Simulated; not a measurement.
An input meant for [S4]2- (S₄²⁻) (charge -2, singlet; with a point charge).

```yaml
crystal:
  periodic: [false, false, false]
  atoms:
    - {symbol: S, position_ang: [-1.493909, 0.858412, 1.724243]}
    - {symbol: S, position_ang: [0.398490, 0.722616, 0.895606]}
    - {symbol: S, position_ang: [0.451846, 0.220452, -1.109133]}
    - {symbol: S, position_ang: [0.643572, -1.801480, -1.510716]}
basis:
  gaussian: {orbitals: def2-TZVP, fitting: {mean_field: def2-universal-jkfit}, point_charges: [{charge: -1.00, position_ang: [4.122, -0.958, -0.513]}]}
total_charge: -2
magnetization: {spin_polarized: true, initial_magnetization: 4}
hamiltonian: {xc: {name: revPBE}, dispersion: d3bj}
```

```sh
$ dft run in.yaml --threads 4 --pin off --events-out ev --progress --plain --max-ram 3916MiB
```

Shortened log:

```
Functional definition: revPBE
512 factors; integrals over basis functions are off by at most 2.7e-1 eV
mean field evaluation 1: about -43311.9524 eV, gradient 4.2e1 eV
mean field evaluation 2: about -43197.7504 eV, gradient 1.4e2 eV
mean field evaluation 4: about -43296.2407 eV, gradient 5.3e1 eV
mean field evaluation 8: about -43323.8708 eV, gradient 1.0e0 eV
mean field evaluation 16: about -43323.8793 eV, gradient 7.0e-4 eV
mean field evaluation 32: about -43321.3555 eV, gradient 1.0e1 eV
mean field evaluation 64: about -43323.5351 eV, gradient 2.4e0 eV
mean field -43323.87931176 eV, -1592.1231987269 hartree, gradient 3.6e-5 eV, S^2 6.005910; 6 other end points of the search recorded, 0 dependent functions left out
reference -43323.87935448 eV, -1592.1232002970 hartree; 35, 31 occupied and 113, 117 virtual orbitals, 512 factors
Total energy: -43324.24787267 eV, -1592.1367430907 hartree
```

In this input the spin is set far too high (4 unpaired electrons typed, 0 in the singlet as meant). Self-consistency was reached. The result belongs to that input, not to the species as meant.

A multiply charged anion in the gas phase is held together partly by the finite basis. The highest occupied level of an anion often lies above zero with these methods, and sets without diffuse functions describe the outer electron poorly.

The calculation behind this (4 atoms in its input) needed 2.4 s of wall time on 4 threads of Intel Xeon Platinum 8488C. The host was shared, and the program was a development build.
